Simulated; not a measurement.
Input for the program: R-HF/def2-TZVPP on CH3F (SMILES CF).

Input:
```yaml
crystal:
  periodic: [false, false, false]
  atoms:
    - {symbol: C, position_ang: [-0.62143260, 0.09032332, 0.06024949]}
    - {symbol: F, position_ang: [0.71877203, -0.10447131, -0.06968679]}
    - {symbol: H, position_ang: [-0.90024400, -0.06569095, 1.09278940]}
    - {symbol: H, position_ang: [-0.85962757, 1.10149981, -0.23807950]}
    - {symbol: H, position_ang: [-1.14149691, -0.61410386, -0.57341476]}
basis:
  gaussian:
    orbitals: def2-TZVPP
hamiltonian:
  xc: {name: HF}
accuracy: high
phonons: {}
scf: {lower_state_search: off}
```

The log:

```
WARN dft: RAYON_NUM_THREADS=2 ignored (pool sized by the plan → 2); use --threads N
Functional definition: HF
these checks for a lower state are left out or cut short: stability, starts, cluster_reference, orbital_swaps, neighbouring_geometries, increment
integrals: 0.13 GiB planned
1916 factors; integrals over basis functions are off by at most 2.3e-9 eV
mean field: 0.27 GiB planned
mean field evaluation 1: about -3784.2918 eV, gradient 2.1e1 eV
mean field evaluation 2: about -3784.2921 eV, gradient 2.1e1 eV
mean field evaluation 4: about -3785.1647 eV, gradient 2.4e0 eV
mean field evaluation 8: about -3785.1778 eV, gradient 2.5e-5 eV
mean field -3785.17782286 eV, -139.1027193043 hartree, gradient 1.0e-8 eV, S^2 0.000000; 0 other end points of the search recorded, 0 dependent functions left out
the calculation of the forces begins
reference -3785.17782286 eV, -139.1027193043 hartree; 9, 9 occupied and 95, 95 virtual orbitals, 1916 factors
these checks for a lower state are left out or cut short: stability, starts, cluster_reference, orbital_swaps, neighbouring_geometries, increment
integrals: 0.13 GiB planned
1916 factors; integrals over basis functions are off by at most 2.3e-9 eV
mean field: 0.27 GiB planned
mean field evaluation 16: about -3785.1776 eV, gradient 8.3e-5 eV
mean field -3785.17762299 eV, -139.1027119594 hartree, gradient 2.9e-8 eV, S^2 0.000000; 0 other end points of the search recorded, 0 dependent functions left out
the calculation of the forces begins
reference -3785.17762299 eV, -139.1027119594 hartree; 9, 9 occupied and 95, 95 virtual orbitals, 1916 factors
these checks for a lower state are left out or cut short: stability, starts, cluster_reference, orbital_swaps, neighbouring_geometries, increment
integrals: 0.13 GiB planned
1916 factors; integrals over basis functions are off by at most 2.3e-9 eV
mean field: 0.27 GiB planned
mean field -3785.17762262 eV, -139.1027119457 hartree, gradient 1.4e-8 eV, S^2 0.000000; 0 other end points of the search recorded, 0 dependent functions left out
the calculation of the forces begins
reference -3785.17762262 eV, -139.1027119457 hartree; 9, 9 occupied and 95, 95 virtual orbitals, 1916 factors
these checks for a lower state are left out or cut short: stability, starts, cluster_reference, orbital_swaps, neighbouring_geometries, increment
integrals: 0.13 GiB planned
1916 factors; integrals over basis functions are off by at most 2.3e-9 eV
mean field: 0.27 GiB planned
mean field evaluation 32: about -3785.1776 eV, gradient 1.7e-8 eV
mean field -3785.17763841 eV, -139.1027125259 hartree, gradient 1.7e-8 eV, S^2 0.000000; 0 other end points of the search recorded, 0 dependent functions left out
the calculation of the forces begins
reference -3785.17763841 eV, -139.1027125259 hartree; 9, 9 occupied and 95, 95 virtual orbitals, 1916 factors
these checks for a lower state are left out or cut short: stability, starts, cluster_reference, orbital_swaps, neighbouring_geometries, increment
integrals: 0.13 GiB planned
1916 factors; integrals over basis functions are off by at most 2.3e-9 eV
mean field: 0.27 GiB planned
mean field -3785.17763712 eV, -139.1027124785 hartree, gradient 2.0e-8 eV, S^2 0.000000; 0 other end points of the search recorded, 0 dependent functions left out
the calculation of the forces begins
reference -3785.17763712 eV, -139.1027124785 hartree; 9, 9 occupied and 95, 95 virtual orbitals, 1916 factors
these checks for a lower state are left out or cut short: stability, starts, cluster_reference, orbital_swaps, neighbouring_geometries, increment
integrals: 0.13 GiB planned
1916 factors; integrals over basis functions are off by at most 2.3e-9 eV
mean field: 0.27 GiB planned
mean field -3785.17780329 eV, -139.1027185851 hartree, gradient 2.1e-8 eV, S^2 0.000000; 0 other end points of the search recorded, 0 dependent functions left out
the calculation of the forces begins
reference -3785.17780329 eV, -139.1027185851 hartree; 9, 9 occupied and 95, 95 virtual orbitals, 1916 factors
these checks for a lower state are left out or cut short: stability, starts, cluster_reference, orbital_swaps, neighbouring_geometries, increment
integrals: 0.13 GiB planned
1916 factors; integrals over basis functions are off by at most 2.3e-9 eV
mean field: 0.27 GiB planned
mean field -3785.17780283 eV, -139.1027185684 hartree, gradient 2.4e-8 eV, S^2 0.000000; 0 other end points of the search recorded, 0 dependent functions left out
the calculation of the forces begins
reference -3785.17780283 eV, -139.1027185684 hartree; 9, 9 occupied and 95, 95 virtual orbitals, 1916 factors
these checks for a lower state are left out or cut short: stability, starts, cluster_reference, orbital_swaps, neighbouring_geometries, increment
integrals: 0.13 GiB planned
1916 factors; integrals over basis functions are off by at most 2.3e-9 eV
mean field: 0.27 GiB planned
mean field -3785.17774918 eV, -139.1027165967 hartree, gradient 3.2e-8 eV, S^2 0.000000; 0 other end points of the search recorded, 0 dependent functions left out
the calculation of the forces begins
reference -3785.17774918 eV, -139.1027165967 hartree; 9, 9 occupied and 95, 95 virtual orbitals, 1916 factors
these checks for a lower state are left out or cut short: stability, starts, cluster_reference, orbital_swaps, neighbouring_geometries, increment
integrals: 0.13 GiB planned
1916 factors; integrals over basis functions are off by at most 2.3e-9 eV
mean field: 0.27 GiB planned
mean field evaluation 64: about -3785.1778 eV, gradient 2.0e-8 eV
mean field -3785.17775053 eV, -139.1027166462 hartree, gradient 2.0e-8 eV, S^2 0.000000; 0 other end points of the search recorded, 0 dependent functions left out
the calculation of the forces begins
reference -3785.17775053 eV, -139.1027166462 hartree; 9, 9 occupied and 95, 95 virtual orbitals, 1916 factors
these checks for a lower state are left out or cut short: stability, starts, cluster_reference, orbital_swaps, neighbouring_geometries, increment
integrals: 0.13 GiB planned
1916 factors; integrals over basis functions are off by at most 2.3e-9 eV
mean field: 0.27 GiB planned
mean field -3785.17779584 eV, -139.1027183115 hartree, gradient 2.1e-8 eV, S^2 0.000000; 0 other end points of the search recorded, 0 dependent functions left out
the calculation of the forces begins
reference -3785.17779584 eV, -139.1027183115 hartree; 9, 9 occupied and 95, 95 virtual orbitals, 1916 factors
these checks for a lower state are left out or cut short: stability, starts, cluster_reference, orbital_swaps, neighbouring_geometries, increment
integrals: 0.13 GiB planned
1916 factors; integrals over basis functions are off by at most 2.3e-9 eV
mean field: 0.27 GiB planned
mean field -3785.17779551 eV, -139.1027182995 hartree, gradient 6.6e-9 eV, S^2 0.000000; 0 other end points of the search recorded, 0 dependent functions left out
the calculation of the forces begins
reference -3785.17779551 eV, -139.1027182995 hartree; 9, 9 occupied and 95, 95 virtual orbitals, 1916 factors
these checks for a lower state are left out or cut short: stability, starts, cluster_reference, orbital_swaps, neighbouring_geometries, increment
integrals: 0.13 GiB planned
1916 factors; integrals over basis functions are off by at most 2.3e-9 eV
mean field: 0.27 GiB planned
mean field -3785.17780359 eV, -139.1027185964 hartree, gradient 1.3e-8 eV, S^2 0.000000; 0 other end points of the search recorded, 0 dependent functions left out
the calculation of the forces begins
reference -3785.17780359 eV, -139.1027185964 hartree; 9, 9 occupied and 95, 95 virtual orbitals, 1916 factors
these checks for a lower state are left out or cut short: stability, starts, cluster_reference, orbital_swaps, neighbouring_geometries, increment
integrals: 0.13 GiB planned
1916 factors; integrals over basis functions are off by at most 2.3e-9 eV
mean field: 0.27 GiB planned
mean field -3785.17780386 eV, -139.1027186063 hartree, gradient 1.4e-8 eV, S^2 0.000000; 0 other end points of the search recorded, 0 dependent functions left out
the calculation of the forces begins
reference -3785.17780386 eV, -139.1027186063 hartree; 9, 9 occupied and 95, 95 virtual orbitals, 1916 factors
these checks for a lower state are left out or cut short: stability, starts, cluster_reference, orbital_swaps, neighbouring_geometries, increment
integrals: 0.13 GiB planned
1916 factors; integrals over basis functions are off by at most 2.3e-9 eV
mean field: 0.27 GiB planned
mean field -3785.17771907 eV, -139.1027154902 hartree, gradient 1.6e-8 eV, S^2 0.000000; 0 other end points of the search recorded, 0 dependent functions left out
the calculation of the forces begins
reference -3785.17771907 eV, -139.1027154902 hartree; 9, 9 occupied and 95, 95 virtual orbitals, 1916 factors
these checks for a lower state are left out or cut short: stability, starts, cluster_reference, orbital_swaps, neighbouring_geometries, increment
integrals: 0.13 GiB planned
1916 factors; integrals over basis functions are off by at most 2.3e-9 eV
mean field: 0.27 GiB planned
mean field evaluation 96: about -3785.1777 eV, gradient 1.2e-1 eV
mean field -3785.17771681 eV, -139.1027154072 hartree, gradient 2.2e-8 eV, S^2 0.000000; 0 other end points of the search recorded, 0 dependent functions left out
the calculation of the forces begins
reference -3785.17771681 eV, -139.1027154072 hartree; 9, 9 occupied and 95, 95 virtual orbitals, 1916 factors
these checks for a lower state are left out or cut short: stability, starts, cluster_reference, orbital_swaps, neighbouring_geometries, increment
integrals: 0.13 GiB planned
1916 factors; integrals over basis functions are off by at most 2.3e-9 eV
mean field: 0.27 GiB planned
mean field -3785.17772953 eV, -139.1027158747 hartree, gradient 2.1e-8 eV, S^2 0.000000; 0 other end points of the search recorded, 0 dependent functions left out
the calculation of the forces begins
reference -3785.17772953 eV, -139.1027158747 hartree; 9, 9 occupied and 95, 95 virtual orbitals, 1916 factors
these checks for a lower state are left out or cut short: stability, starts, cluster_reference, orbital_swaps, neighbouring_geometries, increment
integrals: 0.13 GiB planned
1916 factors; integrals over basis functions are off by at most 2.3e-9 eV
mean field: 0.27 GiB planned
mean field -3785.17773161 eV, -139.1027159511 hartree, gradient 8.5e-9 eV, S^2 0.000000; 0 other end points of the search recorded, 0 dependent functions left out
the calculation of the forces begins
reference -3785.17773161 eV, -139.1027159511 hartree; 9, 9 occupied and 95, 95 virtual orbitals, 1916 factors
these checks for a lower state are left out or cut short: stability, starts, cluster_reference, orbital_swaps, neighbouring_geometries, increment
integrals: 0.13 GiB planned
1916 factors; integrals over basis functions are off by at most 2.3e-9 eV
mean field: 0.27 GiB planned
mean field -3785.17779340 eV, -139.1027182217 hartree, gradient 2.0e-8 eV, S^2 0.000000; 0 other end points of the search recorded, 0 dependent functions left out
the calculation of the forces begins
reference -3785.17779340 eV, -139.1027182217 hartree; 9, 9 occupied and 95, 95 virtual orbitals, 1916 factors
these checks for a lower state are left out or cut short: stability, starts, cluster_reference, orbital_swaps, neighbouring_geometries, increment
integrals: 0.13 GiB planned
1916 factors; integrals over basis functions are off by at most 2.3e-9 eV
mean field: 0.27 GiB planned
mean field -3785.17779338 eV, -139.1027182210 hartree, gradient 7.8e-9 eV, S^2 0.000000; 0 other end points of the search recorded, 0 dependent functions left out
the calculation of the forces begins
reference -3785.17779338 eV, -139.1027182210 hartree; 9, 9 occupied and 95, 95 virtual orbitals, 1916 factors
Total energy: -3785.17782286 eV, -139.1027193043 hartree
Atom 0 at    -0.621433     0.090323     0.060249 Å, force     0.000358    -0.000052    -0.000035 eV/Å
Atom 1 at     0.718772    -0.104471    -0.069687 Å, force    -0.000479     0.000070     0.000046 eV/Å
Atom 2 at    -0.900244    -0.065691     1.092789 Å, force     0.000059    -0.000063     0.000271 eV/Å
Atom 3 at    -0.859628     1.101500    -0.238079 Å, force     0.000070     0.000259    -0.000095 eV/Å
Atom 4 at    -1.141497    -0.614104    -0.573415 Å, force    -0.000008    -0.000214    -0.000188 eV/Å
Dipole moment:    -0.400090     0.058152     0.038790 e Å
Vibrations: 1168.22 1306.41 1306.42 1617.67 1619.23 1619.23 3184.24 3261.62 3261.63 cm⁻¹, zero-point energy 1.137225 eV
Checks for a lower state left out: stability, starts, cluster_reference, orbital_swaps, neighbouring_geometries, increment
```

The calculation finished and met its thresholds.

Cost: around 40 core-seconds (rough).
